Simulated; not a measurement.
Zinc-blende CdTe: elastic constant C44 by level of theory

No measured value is used here.

| level (code) | value (GPa) | cell (Å³/atom) |
|---|---|---|
| LDA | [?] | 32.90 |
| PBE | 18.6 | 36.22 |
| PBE+SOC | [?] | 36.25 |
| PBEsol | 19.9 | 34.15 |
| PBEsol+SOC | 19.6 | 34.17 |
| r²SCAN | 19.9 | 35.25 |
| B3LYP (VWN-RPA form) | 20.3 | 37.14 |
| HSE06 | 20.5 | 35.33 |

Task: Some entries are withheld; supply them.

Result: 
- LDA, value (GPa): 21.6
- PBE+SOC, value (GPa): 18.3

Each level is taken at its own relaxed cell. Cutoffs and k meshes differ between the levels. The program's density-functional and Hartree–Fock values are scalar-relativistic unless marked +SOC, with PAW data made under PBE.
